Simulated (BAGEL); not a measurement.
# singlet BH2O+: a chain of runs

Aim: a single-point energy (singlet BH2O+, HF/cc-pVDZ), then a single-point energy (doublet BH2O, NEVPT2(3,2)/cc-pVDZ), then a single-point energy (doublet BH2O, CASPT2(3,2)/cc-pVDZ) of BH2O. 

Program for the calculation: BAGEL 1.2.2.

4 further runs of the same task are left out: 4 set aside as unsound or not needed.

## 1. The molecule

BH2O+ has 4 atoms, charge +1, and is taken as a singlet. As SMILES of the parent species, `B[O]`. The B1–H4 distance was set to 2.301 Å, away from the relaxed value. That shape belongs to the parent species and isn't relaxed for this state. At this shape a bond of the SMILES string is far longer than usual.

Bond lengths: B1–O2 1.281 Å, B1–H3 1.211 Å. Angles: O2–B1–H3 119.9°.

## 2. The energy at HF/cc-pVDZ (density fitting with svp-jkfit) (run 1)

Input file input.json:

```json
{ "bagel" : [

{
  "title" : "molecule",
  "basis" : "cc-pvdz.json",
  "df_basis" : "svp-jkfit",
  "angstrom" : true,
  "geometry" : [
    { "atom" : "B", "xyz" : [   -0.077601,   -0.810235,    0.721564 ] },
    { "atom" : "O", "xyz" : [    0.948799,   -1.140735,    1.413564 ] },
    { "atom" : "H", "xyz" : [   -1.129101,   -1.387635,    0.888264 ] },
    { "atom" : "H", "xyz" : [    0.083900,    0.878500,   -0.833600 ] }
  ]
},
{
  "title" : "hf",
  "charge" : 1
},
{
  "title" : "print",
  "file" : "orbitals.molden",
  "orbitals" : true
}

]}
```

The basis set cc-pVDZ is read from a file made from the Basis Set Exchange's data (not shown).

On the command line:

```sh
$ BAGEL_NUM_THREADS=1 BAGEL input.json > input.out
```

What it wrote:

```text
* using 1 threads per process

  ===============================================================
  ===============================================================

  *** Geometry ***

  { "atom" : "B", "xyz" : [     -0.146645,     -1.531122,      1.363558 ] },
  { "atom" : "O", "xyz" : [      1.792970,     -2.155677,      2.671249 ] },
  { "atom" : "H", "xyz" : [     -2.133692,     -2.622250,      1.678576 ] },
  { "atom" : "H", "xyz" : [      0.158548,      1.660124,     -1.575276 ] },

  Number of auxiliary basis functions:      188

  Since a DF basis is specified, we compute 2- and 3-index integrals:
    o Being stored without compression. Storage requirement is 0.002 GB

  Number of basis functions:       38
  Number of electrons      :       15

    * METHOD: MOLECULE                             0.02

  *** RHF ***

  === Nuclear Repulsion ===
    23.3354820843

      * DIIS with orbital gradients will be used.

  === RHF iteration (cc-pvdz.json) ===
      0        -99.79999608          0.04351284           0.00
      1        -98.89628587          0.10204790           0.00
      2       -100.11694393          0.00797490           0.00
      3       -100.13221583          0.00358549           0.00
      4       -100.13671912          0.00228543           0.00
      5       -100.13873514          0.00133671           0.00
      6       -100.13940073          0.00028564           0.00
      7       -100.13943372          0.00010960           0.00
      8       -100.13943739          0.00002829           0.00
      9       -100.13943776          0.00001276           0.00
     10       -100.13943784          0.00000725           0.00
     11       -100.13943788          0.00000233           0.00
     12       -100.13943788          0.00000051           0.00
     13       -100.13943788          0.00000021           0.00
     14       -100.13943788          0.00000009           0.00
     15       -100.13943788          0.00000003           0.00
     16       -100.13943788          0.00000001           0.00
     17       -100.13943788          0.00000001           0.00
    * SCF iteration converged.

    * Permanent dipole moment:
           (    1.252197,    -1.846675,     2.224107) a.u.

    * METHOD: HF                                   0.07

    * METHOD: PRINT                                0.00

  ===============================================================
```

Run time: 0.26 s. Hardware: 1 thread of Arm Neoverse V2, shared host.

## 3. Doublet neutral BH2O: the energy at NEVPT2(3,2)/cc-pVDZ (density fitting with svp-jkfit) (run 2)

Edit input.json of step 2 so:

```diff
@@ -19,2 +19,23 @@
 {
+  "title" : "casscf",
+  "nstate" : 1,
+  "nact" : 2,
+  "nclosed" : 6,
+  "nspin" : 1,
+  "active" : [7, 8],
+  "maxiter" : 200,
+  "natocc" : true
+},
+{
+  "title" : "nevpt2",
+  "nstate" : 1,
+  "nact" : 2,
+  "nclosed" : 6,
+  "nspin" : 1,
+  "active" : [7, 8],
+  "maxiter" : 200,
+  "natocc" : true,
+  "ncore" : 2
+},
+{
   "title" : "print",
```

The basis set cc-pVDZ is read from a file made from the Basis Set Exchange's data (not shown).

On the command line:

```sh
$ BAGEL_NUM_THREADS=1 BAGEL input.json > input.out
```

What it wrote:

```text
* using 1 threads per process

  ===============================================================
  ===============================================================

  *** Geometry ***

  { "atom" : "B", "xyz" : [     -0.146645,     -1.531122,      1.363558 ] },
  { "atom" : "O", "xyz" : [      1.792970,     -2.155677,      2.671249 ] },
  { "atom" : "H", "xyz" : [     -2.133692,     -2.622250,      1.678576 ] },
  { "atom" : "H", "xyz" : [      0.158548,      1.660124,     -1.575276 ] },

  Number of auxiliary basis functions:      188

  Since a DF basis is specified, we compute 2- and 3-index integrals:
    o Being stored without compression. Storage requirement is 0.002 GB

  Number of basis functions:       38
  Number of electrons      :       15

    * METHOD: MOLECULE                             0.02

  *** RHF ***

  === Nuclear Repulsion ===
    23.3354820843

      * DIIS with orbital gradients will be used.

  === RHF iteration (cc-pvdz.json) ===
      0        -99.79999608          0.04351284           0.00
      1        -98.89628587          0.10204790           0.00
      2       -100.11694393          0.00797490           0.00
      3       -100.13221583          0.00358549           0.00
      4       -100.13671912          0.00228543           0.00
      5       -100.13873514          0.00133671           0.00
      6       -100.13940073          0.00028564           0.00
      7       -100.13943372          0.00010960           0.00
      8       -100.13943739          0.00002829           0.00
      9       -100.13943776          0.00001276           0.00
     10       -100.13943784          0.00000725           0.00
     11       -100.13943788          0.00000233           0.00
     12       -100.13943788          0.00000051           0.00
     13       -100.13943788          0.00000021           0.00
     14       -100.13943788          0.00000009           0.00
     15       -100.13943788          0.00000003           0.00
     16       -100.13943788          0.00000001           0.00
     17       -100.13943788          0.00000001           0.00
    * SCF iteration converged.

    * Permanent dipole moment:
           (    1.252197,    -1.846675,     2.224107) a.u.

    * METHOD: HF                                   0.07

  ---------------------------
      CASSCF calculation
  ---------------------------

    ==== Active orbitals : =====
         Orbital 7
         Orbital 8
    ============================

    * nstate   :      1
    * nclosed  :      6
    * nact     :      2
    * nvirt    :     30
  === CASSCF iteration (cc-pvdz.json) ===

    * Using the second-order algorithm

      0  0      -100.56716935     3.65e-02      0.00

      1  0      -100.60356566     5.10e-03      0.02

      2  0      -100.60501914     9.79e-04      0.02

      3  0      -100.60495167     7.43e-03      0.02

      4  0      -100.60503739     3.12e-04      0.05

      5  0      -100.60503919     6.98e-04      0.03

      6  0      -100.60486370     1.04e-02      0.04

      7  0      -100.60503253     3.39e-04      0.04

      8  0      -100.60504030     5.34e-04      0.03

      9  0      -100.60504085     1.14e-04      0.04

     10  0      -100.60504097     1.04e-04      0.03

     11  0      -100.60504106     9.78e-05      0.03

     12  0      -100.60504114     9.07e-05      0.04

     13  0      -100.60504122     8.43e-05      0.03

     14  0      -100.60504128     7.83e-05      0.03

     15  0      -100.60504133     7.28e-05      0.03

     16  0      -100.60504137     6.78e-05      0.03

     17  0      -100.60504141     6.31e-05      0.03

     18  0      -100.60504145     5.88e-05      0.03

     19  0      -100.60504148     5.48e-05      0.03

     20  0      -100.60504150     5.11e-05      0.03

     21  0      -100.60504153     4.77e-05      0.03

     22  0      -100.60504154     4.45e-05      0.02

     23  0      -100.60504156     4.16e-05      0.02

     24  0      -100.60504157     3.89e-05      0.02

     25  0      -100.60504159     3.64e-05      0.02

     26  0      -100.60504160     3.40e-05      0.02

     27  0      -100.60504161     3.18e-05      0.02

     28  0      -100.60504162     2.97e-05      0.02

     29  0      -100.60504162     2.77e-05      0.02

     30  0      -100.60504163     2.58e-05      0.02

     31  0      -100.60504163     2.38e-05      0.02

     32  0      -100.60504164     2.17e-05      0.02

     33  0      -100.60504164     1.99e-05      0.02

     34  0      -100.60504164     1.77e-05      0.02

     35  0      -100.60504165     1.53e-05      0.02

     36  0      -100.60504165     1.26e-05      0.02

     37  0      -100.60504165     9.03e-06      0.02

     38  0      -100.60504165     4.75e-06      0.01

     39  0      -100.60504165     4.36e-06      0.01

     40  0      -100.60504165     2.34e-06      0.01

     41  0      -100.60504165     5.31e-07      0.01

     42  0      -100.60504165     6.59e-07      0.01

     43  0      -100.60504165     1.13e-07      0.01

     44  0      -100.60504165     5.66e-07      0.01

     45  0      -100.60504165     1.75e-07      0.01

     46  0      -100.60504165     1.62e-07      0.01

     47  0      -100.60504165     1.68e-07      0.01

     48  0      -100.60504165     4.72e-07      0.01

     49  0      -100.60504165     1.32e-07      0.01

     50  0      -100.60504165     4.74e-07      0.01

     51  0      -100.60504165     8.80e-08      0.01

     52  0      -100.60504165     4.09e-07      0.01

     53  0      -100.60504165     1.22e-07      0.01

     54  0      -100.60504165     2.78e-07      0.01

     55  0      -100.60504165     1.58e-07      0.01

     56  0      -100.60504165     1.60e-07      0.01

     57  0      -100.60504165     1.13e-07      0.01

     58  0      -100.60504165     1.18e-07      0.01

     59  0      -100.60504165     1.99e-07      0.01

     60  0      -100.60504165     2.87e-07      0.01

     61  0      -100.60504165     7.49e-08      0.01

     62  0      -100.60504165     1.02e-07      0.01

     63  0      -100.60504165     1.29e-07      0.01

     64  0      -100.60504165     6.90e-08      0.01

     65  0      -100.60504165     7.22e-08      0.01

     66  0      -100.60504165     8.46e-08      0.01

     67  0      -100.60504165     1.32e-07      0.01

     68  0      -100.60504165     7.36e-08      0.01

     69  0      -100.60504165     1.25e-07      0.01

     70  0      -100.60504165     5.84e-08      0.01

     71  0      -100.60504165     9.05e-08      0.01

     72  0      -100.60504165     4.71e-08      0.01

     73  0      -100.60504165     6.03e-08      0.01

     74  0      -100.60504165     3.48e-08      0.01

     75  0      -100.60504165     9.27e-08      0.01

     76  0      -100.60504165     2.02e-08      0.01

     77  0      -100.60504165     2.21e-08      0.01

     78  0      -100.60504165     1.74e-08      0.01

     79  0      -100.60504165     1.81e-08      0.01

     80  0      -100.60504165     1.52e-08      0.01

     81  0      -100.60504165     4.53e-08      0.01

     82  0      -100.60504165     2.68e-08      0.01

     83  0      -100.60504165     2.73e-08      0.01

     84  0      -100.60504165     2.18e-07      0.01

     85  0      -100.60504165     4.81e-08      0.01

     86  0      -100.60504165     4.25e-08      0.01

     87  0      -100.60504165     3.39e-08      0.01

     88  0      -100.60504165     2.65e-08      0.01

     89  0      -100.60504165     5.65e-08      0.01

     90  0      -100.60504165     2.05e-08      0.01

     91  0      -100.60504165     2.75e-08      0.01

     92  0      -100.60504165     2.17e-08      0.01

     93  0      -100.60504165     2.08e-08      0.01

     94  0      -100.60504165     1.90e-08      0.01

     95  0      -100.60504165     5.02e-08      0.01

     96  0      -100.60504165     1.60e-08      0.01

     97  0      -100.60504165     4.40e-08      0.01

     98  0      -100.60504165     1.76e-08      0.01

     99  0      -100.60504165     2.27e-08      0.01

    100  0      -100.60504165     4.02e-08      0.01

    101  0      -100.60504165     1.90e-08      0.01

    102  0      -100.60504165     1.17e-08      0.01

    103  0      -100.60504165     2.00e-08      0.01

    104  0      -100.60504165     9.80e-09      0.01

    * Second-order optimization converged. *

     guess   0:   closed 1.                   open .1

  === FCI iteration ===

      0  0 *    -100.60504165     8.63e-15      0.00

     * ci vector, state   0, <S^2> = 0.7500
       2a     1.0000000000

    * METHOD: CASSCF                               1.69

    * freezing 2 orbitals

  === DF-NEVPT2 calculation ===

    * 3-index integral transformation done
    * assembly done

      NEVPT2 correlation energy:   -0.2754572285      0.01

          (+0)     -0.1936890157
          (+0)'    -0.0015943367
          (+1)     -0.0028883128
          (+1)'    -0.0000000000
          (+2)      0.0000000000
          (-1)     -0.0678570337
          (-1)'    -0.0002203375
          (-2)     -0.0092081921

      NEVPT2 total energy:       -100.8804988789

    * METHOD: NEVPT2                               0.02

    * METHOD: PRINT                                0.00

  ===============================================================
```

Run time: 2 s. Hardware: 1 thread of Arm Neoverse V2, shared host.

[end of part 1 of 2]
